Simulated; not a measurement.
Structure relaxation of SeO3

Computed with DFT PBE, scalar-relativistic, plane waves, PAW.

The start puts SeO3 on the BiF3 (D0_3) structure type (Fm-3m, No. 225), with Se in place of Bi, O in place of F, at a guessed volume.

```
CELL_PARAMETERS angstrom
0.00000 3.46650 3.46650
3.46650 0.00000 3.46650
3.46650 3.46650 0.00000
ATOMIC_POSITIONS crystal
Se 0.00000 0.00000 0.00000
O 0.50000 0.50000 0.50000
O 0.25000 0.25000 0.25000
O 0.75000 0.75000 0.75000
```

Cell and atoms relax at zero pressure; the relaxation can't lower the symmetry of the start. After a coarse first stage the cell is made exact in the group found at 0.06 Å.

The zero of energy is the elements' standard structures at the same level (O₂ as a molecule); no fitted shifts are applied.

Problem. Which crystal results?

Solution. It keeps Fm-3m (No. 225). The result has the BiF3 (D0_3) structure. Conventional cell: a = 5.341 Å. Se has 8 O at 2.31 Å and 6 O at 2.67 Å; O on Wyckoff site b (1 atom of the primitive cell) has 8 O at 2.31 Å and 6 Se at 2.67 Å; O on Wyckoff site c (2 atoms of the primitive cell) is coordinated by 4 O at 2.31 Å, 4 Se at 2.31 Å and 6 O at 2.67 Å.

```cif
data_structure
_symmetry_space_group_name_H-M 'Fm-3m'
_symmetry_Int_Tables_number 225
_cell_length_a 5.3405
_cell_length_b 5.3405
_cell_length_c 5.3405
_cell_angle_alpha 90.000
_cell_angle_beta 90.000
_cell_angle_gamma 90.000
_cell_volume 152.32
loop_
_atom_site_label
_atom_site_type_symbol
_atom_site_symmetry_multiplicity
_atom_site_Wyckoff_symbol
_atom_site_fract_x
_atom_site_fract_y
_atom_site_fract_z
_atom_site_occupancy
Se1 Se 4 a 0.00000 0.00000 0.00000 1
O1 O 4 b 0.50000 0.00000 0.00000 1
O2 O 8 c 0.25000 0.75000 0.75000 1
```

Problem. What are its volume, energy, gap and moment?

Solution. The volume per atom is 9.52 Å³, the density is 5.54 g/cm³ and the energy over the elements is 0.96 eV/atom. The gap on the 16×16×16 mesh is 0 eV (a metal) and the net moment per atom is 0.50 μB. The largest site moment is 1.34 μB.

The final run used a 16×16×16 mesh on its 4-atom cell and 0.10 eV smearing. The k mesh leaves about 4 meV/atom of noise in metals. Symmetry constrained the relaxation, so the result can be a saddle point. The steps took of the order of 40 core-seconds in all.

Cost: 4 runs of about 0.69 core-minutes in all, on Intel Xeon 6975P-C (Granite Rapids) (shared hosts).